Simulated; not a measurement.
# AlBSi (singlet): inputs that go wrong

3 inputs are run for AlBSi (singlet) as typed; the log has to tell whether the result can be used and what must change.

Method: the settings change from run to run; program: unnamed code, Gaussian basis.

21 further runs of the same task are left out: 10 that didn't finish, 11 set aside as unsound or not needed.

## Step 1: The geometry

The geometry is a PBE0/def2-TZVP stationary point (not a proven minimum) of the parent state, kept for this charge and spin.

3 atoms, charge 0, spin multiplicity 1.

Atoms are counted from 1 here; the program's logs count them from 0.

Bond lengths: B1–Al2 2.038 Å, Al2–Si3 2.367 Å. Angles: B1–Al2–Si3 180.0°.

## Step 2: Try 1

in.yaml

```yaml
crystal:
  periodic: [false, false, false]
  atoms:
    - {symbol: B, position_ang: [0.000000, 0.000000, -2.147800]}
    - {symbol: Al, position_ang: [0.000000, 0.000000, -0.109600]}
    - {symbol: Si, position_ang: [0.000000, 0.000000, 2.257400]}
basis:
  gaussian: {orbitals: cc-pVDZ}
magnetization: {spin_polarized: false, initial_magnetization: 1}
hamiltonian: {xc: hf}
output: {orbitals: {seedname: orbitals}}
```

Launch:

```bash
dft run in.yaml --threads 1 --pin off --events-out ev --progress --plain --max-ram 2393MiB
```

Log:

```text
Error: a molecule whose nuclei and cores have a total charge of 32 cannot have a net charge of 0 together with 1 unpaired electrons
```

It took 0.03 s on 1 thread of AMD EPYC 9R45, shared host.

What is wrong: The run was refused. The number of unpaired electrons doesn't fit the electron count. Fix: make charge and initial_magnetization agree.

## Step 3: Try 2

in.yaml

```yaml
crystal:
  periodic: [false, false, false]
  atoms:
    - {symbol: B, position_ang: [0.000000, 0.000000, -2.147800]}
    - {symbol: Al, position_ang: [0.000000, 0.000000, -0.109600]}
    - {symbol: Si, position_ang: [0.000000, 0.000000, 2.257400]}
basis:
  gaussian: {orbitals: cc-pVDZ}
correlation: {active_space: {window: {electrons: 2, orbitals: 2}, places: [1, 2]}}
```

Same command.

Log:

```text
Error: invalid value for `correlation.active_space`: name one of window, places and ras
```

Wall time 0.03 s (1 thread of AMD EPYC 9R45, shared host).

Diagnosis: The run was refused. The active space is defined twice. Cure: keep one definition.

## Step 4: Try 3

in.yaml

```yaml
crystal:
  periodic: [false, false, false]
  atoms:
    - {symbol: B, position_ang: [0.000000, 0.000000, -2.147800]}
    - {symbol: Al, position_ang: [0.000000, 0.000000, -0.109600]}
    - {symbol: Si, position_ang: [0.000000, 0.000000, 2.257400]}
basis:
  gaussian: {orbitals: cc-pVDZ}
magnetization: {spin_polarized: true, initial_magnetization: 0}
correlation: {method: bccd, electrons: outside_noble_gas}
nroots: 3
```

Launched as before.

Log:

```text
Error: YAML parse error: error: line 11 column 1: unknown field `nroots`, expected one of crystal, accuracy, basis, kpoints, hamiltonian, magnetization, projection, total_charge, correlation, batch, efield, external_charges, scf, relax, neb, saddle, md, ramp, phonons, dielectric, real_time, elastic, magnetic_configurations, gw, evaluate, workflow, output, checkpoint, execution
  --> <input>:11:1
   |
 9 | magnetization: {spin_polarized: true, initial_magnetization: 0}
10 | correlation: {method: bccd, electrons: outside_noble_gas}
11 | nroots: 3
   | ^ unknown field `nroots`, expected one of crystal, accuracy, basis, kpoints, hamiltonian, magnetization, projection, total_charge, correlation, batch, efield, external_charges, scf, relax, neb, saddle, md, ramp, phonons, dielectric, real_time, elastic, magnetic_configurations, gw, evaluate, workflow, output, checkpoint, execution
```

It took 0.03 s on 1 thread of AMD EPYC 9R45, shared host.

**Diagnosis.** The run was refused. The input holds a key that the program doesn't read here. Fix: remove it or spell it as the reference does.

## Step 5: Summary

```
try                level    ended                                                            cause    time
  1           HF/cc-pVDZ  refused  the number of unpaired electrons doesn't fit the electron count  0.03 s
  2  CASSCF(2,2)/cc-pVDZ  refused                                the active space is defined twice  0.03 s
  3  BCCD on UHF/cc-pVDZ  refused         the input holds a key that the program doesn't read here  0.03 s
```

3 refused.
